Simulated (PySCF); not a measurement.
# H6NPSi: core binding energies at several levels of theory, part 3 of 3

PySCF 2.14.0. Atoms count from 0.

### 10 X-ray photoelectron lines: SCAN, non-relativistic

What the job is given:

```
{"job": {"kind": "xps", "x2c": false}, "charge": 0, "multiplicity": 1}
N     -1.422189     0.708969    -0.167298
Si    -0.215721    -0.402677     0.381843
P      1.630527    -0.002703    -0.861301
H     -1.637389     0.762953    -1.156875
H     -2.254376     0.862408     0.391347
H     -0.048003    -0.168931     1.848551
H     -0.500974    -1.867066     0.193201
H      2.413289    -0.988794    -0.185535
H      2.092819     1.078334    -0.051438
```

Level: delta-SCF UKS SCAN, pcX-2 on the ionised atom, pcseg-1 elsewhere, non-relativistic.

Output:

```text
ground state, core basis on atom 0 (N), 111 functions
  cycle   1  E = -689.15126216  |g| = 4.87e-01
  cycle   2  E = -689.05217334  |g| = 8.22e-01
  cycle   3  E = -689.20319234  |g| = 7.10e-02
  cycle   4  E = -689.20446980  |g| = 2.59e-02
  cycle   5  E = -689.20469602  |g| = 7.31e-03
  cycle   6  E = -689.20471415  |g| = 2.48e-03
  cycle   7  E = -689.20471296  |g| = 6.26e-04
  cycle   8  E = -689.20471365  |g| = 1.06e-04
  E(ground) = -689.25939804 Eh
hole in N 1s of atom 0
  cycle   1  E = -673.63877790  |g| = 1.85e+00
  cycle   2  E = -672.52931780  |g| = 2.20e+00
  cycle   3  E = -674.22559499  |g| = 4.50e-01
  cycle   4  E = -674.29765502  |g| = 2.22e-01
  cycle   5  E = -674.33446133  |g| = 6.86e-02
  cycle   6  E = -674.33750774  |g| = 1.01e-02
  cycle   7  E = -674.33758723  |g| = 4.54e-03
  cycle   8  E = -674.33760285  |g| = 1.44e-03
  cycle   9  E = -674.33760503  |g| = 6.19e-04
  cycle  10  E = -674.33760475  |g| = 1.48e-04
  E(ion) = -674.39116829 Eh   <S^2> = 0.7645   hole on atom = 1.000   binding energy = 404.585 eV
ground state, core basis on atom 1 (Si), 122 functions
  cycle   1  E = -689.23111185  |g| = 2.90e-02
  cycle   2  E = -689.23106105  |g| = 2.54e-02
  cycle   3  E = -689.23119358  |g| = 9.60e-03
  cycle   4  E = -689.23121768  |g| = 3.22e-03
  cycle   5  E = -689.23121726  |g| = 4.86e-04
  E(ground) = -689.24699494 Eh
hole in Si 1s of atom 1
  cycle   1  E = -620.46127652  |g| = 4.32e+00
  cycle   2  E = -620.36787435  |g| = 2.20e+00
  cycle   3  E = -620.94840959  |g| = 8.94e-01
  cycle   4  E = -621.44255652  |g| = 3.29e-01
  cycle   5  E = -621.51156119  |g| = 1.00e-01
  cycle   6  E = -621.51493999  |g| = 6.05e-02
  cycle   7  E = -621.51669730  |g| = 1.35e-02
  cycle   8  E = -621.51682453  |g| = 4.12e-03
  cycle   9  E = -621.51683771  |g| = 1.07e-03
  cycle  10  E = -621.51683884  |g| = 2.13e-04
  E(ion) = -621.53994250 Eh   <S^2> = 0.7524   hole on atom = 1.000   binding energy = 1842.403 eV
hole in Si 2p of atom 1
  cycle   1  E = -684.95491698  |g| = 1.23e+00
  cycle   2  E = -684.67181537  |g| = 1.20e+00
  cycle   3  E = -685.19968875  |g| = 3.36e-01
  cycle   4  E = -685.27521206  |g| = 1.08e-01
  cycle   5  E = -685.28086170  |g| = 5.48e-02
  cycle   6  E = -685.28233293  |g| = 1.40e-02
  cycle   7  E = -685.28243500  |g| = 4.45e-03
  cycle   8  E = -685.28244757  |g| = 1.17e-03
  cycle   9  E = -685.28244951  |g| = 2.61e-04
  E(ion) = -685.30966180 Eh   <S^2> = 0.7519   hole on atom = 1.003   binding energy = 107.140 eV
  2p3/2 = 106.951 eV   2p1/2 = 107.568 eV
ground state, core basis on atom 2 (P), 122 functions
  cycle   1  E = -689.21972489  |g| = 5.37e-02
  cycle   2  E = -689.21942248  |g| = 5.72e-02
  cycle   3  E = -689.22023710  |g| = 6.09e-03
  cycle   4  E = -689.22025207  |g| = 1.78e-03
  cycle   5  E = -689.22025327  |g| = 6.90e-04
  cycle   6  E = -689.22025447  |g| = 1.06e-04
  E(ground) = -689.24735656 Eh
hole in P 1s of atom 2
  cycle   1  E = -609.29372408  |g| = 4.68e+00
  cycle   2  E = -607.80391922  |g| = 2.46e+00
  cycle   3  E = -602.29935774  |g| = 2.92e+00
  cycle   4  E = -610.30272819  |g| = 5.00e-01
  cycle   5  E = -610.41743096  |g| = 1.37e-01
  cycle   6  E = -610.43155888  |g| = 6.59e-02
  cycle   7  E = -610.43378005  |g| = 2.23e-02
  cycle   8  E = -610.43404298  |g| = 6.15e-03
  cycle   9  E = -610.43406385  |g| = 2.10e-03
  cycle  10  E = -610.43406528  |g| = 7.59e-04
  cycle  11  E = -610.43406608  |g| = 2.55e-04
  E(ion) = -610.46148658 Eh   <S^2> = 0.7521   hole on atom = 1.000   binding energy = 2143.873 eV
hole in P 2p of atom 2
  cycle   1  E = -683.80635296  |g| = 1.37e+00
  cycle   2  E = -682.04745835  |g| = 1.67e+00
  cycle   3  E = -683.66288155  |g| = 9.67e-01
  cycle   4  E = -684.15250557  |g| = 2.25e-01
  cycle   5  E = -684.18893828  |g| = 9.61e-02
  cycle   6  E = -684.19315270  |g| = 2.62e-02
  cycle   7  E = -684.19356301  |g| = 8.52e-03
  cycle   8  E = -684.19360563  |g| = 2.48e-03
  cycle   9  E = -684.19361190  |g| = 9.41e-04
  cycle  10  E = -684.19361134  |g| = 4.91e-04
  E(ion) = -684.23232199 Eh   <S^2> = 0.7538   hole on atom = 1.002   binding energy = 136.466 eV
  2p3/2 = 136.238 eV   2p1/2 = 137.117 eV
```

Wall time 17 s (1 thread of Arm Neoverse V1, shared host); peak memory 0.47 GiB.

The holes in one table. −ε is the ground-state orbital energy:

```
       hole  stands for                   environment  ΔSCF (eV; 2p as the shell's mean)  −ε (eV)   ⟨S²⟩
  N1s on N0          N0    nitrogen bonded to Si, 2 H                             404.59    385.5  0.764
Si1s on Si1         Si1   silicon bonded to N, P, 2 H                            1842.40   1789.5  0.752
Si2p on Si1         Si1   silicon bonded to N, P, 2 H                             107.16     96.5  0.752
  P1s on P2          P2  phosphorus bonded to Si, 2 H                            2143.87   2086.9  0.752
  P2p on P2          P2  phosphorus bonded to Si, 2 H                             136.53    125.5  0.754
```

With the spin-orbit splitting: Si1 2p3/2 106.95, 2p1/2 107.57 eV; P2 2p3/2 136.24, 2p1/2 137.12 eV. The table gives each 2p level as the mean over the whole 2p shell (two parts 2p3/2, one part 2p1/2), which differs a little from the single hole in the log.

### 11 Outcome

What follows sums up all 3 parts.

```
                                           quantity                  value
                                        point group                     C1
               rotational constants (main isotopes)  15.04, 3.57, 3.07 GHz
                   N1s binding energies, SCAN/pcX-2           N0 404.79 eV
                  Si1s binding energies, SCAN/pcX-2         Si1 1846.75 eV
                  Si2p binding energies, SCAN/pcX-2          Si1 107.11 eV
                   P1s binding energies, SCAN/pcX-2          P2 2149.72 eV
                   P2p binding energies, SCAN/pcX-2           P2 136.48 eV
                  N1s binding energies, B3LYP/pcX-2           N0 404.70 eV
                 Si1s binding energies, B3LYP/pcX-2         Si1 1845.39 eV
                 Si2p binding energies, B3LYP/pcX-2          Si1 107.07 eV
                  P1s binding energies, B3LYP/pcX-2          P2 2147.98 eV
                  P2p binding energies, B3LYP/pcX-2           P2 136.31 eV
                   N1s binding energies, PBE0/pcX-2           N0 404.22 eV
                  Si1s binding energies, PBE0/pcX-2         Si1 1844.57 eV
                  Si2p binding energies, PBE0/pcX-2          Si1 106.76 eV
                   P1s binding energies, PBE0/pcX-2          P2 2147.27 eV
                   P2p binding energies, PBE0/pcX-2           P2 136.07 eV
                    N1s binding energies, PBE/pcX-2           N0 403.90 eV
                   Si1s binding energies, PBE/pcX-2         Si1 1843.39 eV
                   Si2p binding energies, PBE/pcX-2          Si1 106.41 eV
                    P1s binding energies, PBE/pcX-2          P2 2146.02 eV
                    P2p binding energies, PBE/pcX-2           P2 135.72 eV
                     N1s binding energies, HF/pcX-2           N0 404.41 eV
                    Si1s binding energies, HF/pcX-2         Si1 1847.69 eV
                    Si2p binding energies, HF/pcX-2          Si1 106.60 eV
                     P1s binding energies, HF/pcX-2          P2 2150.64 eV
                     P2p binding energies, HF/pcX-2           P2 135.92 eV
                   N1s binding energies, SCAN/pcX-1           N0 404.80 eV
                  Si1s binding energies, SCAN/pcX-1         Si1 1846.85 eV
                  Si2p binding energies, SCAN/pcX-1          Si1 107.29 eV
                   P1s binding energies, SCAN/pcX-1          P2 2149.75 eV
                   P2p binding energies, SCAN/pcX-1           P2 136.61 eV
               N1s binding energies, SCAN/def2-TZVP           N0 405.34 eV
              Si1s binding energies, SCAN/def2-TZVP         Si1 1850.58 eV
              Si2p binding energies, SCAN/def2-TZVP          Si1 107.33 eV
               P1s binding energies, SCAN/def2-TZVP          P2 2153.79 eV
               P2p binding energies, SCAN/def2-TZVP           P2 136.84 eV
 N1s binding energies, SCAN/pcX-2, non-relativistic           N0 404.59 eV
Si1s binding energies, SCAN/pcX-2, non-relativistic         Si1 1842.40 eV
Si2p binding energies, SCAN/pcX-2, non-relativistic          Si1 107.16 eV
 P1s binding energies, SCAN/pcX-2, non-relativistic          P2 2143.87 eV
 P2p binding energies, SCAN/pcX-2, non-relativistic           P2 136.53 eV
```

In words: Single values in the summary come from the first run of each kind that ended normally (SCAN/pcX-2), which need not be the best level. The optimisation took 7 steps and gained 0.124 eV; among the close pairs (by a distance rule), N0–Si1 changed most, from 1.685 to 1.730 Å. No frequency check was run at this level, so the end point may be a saddle.
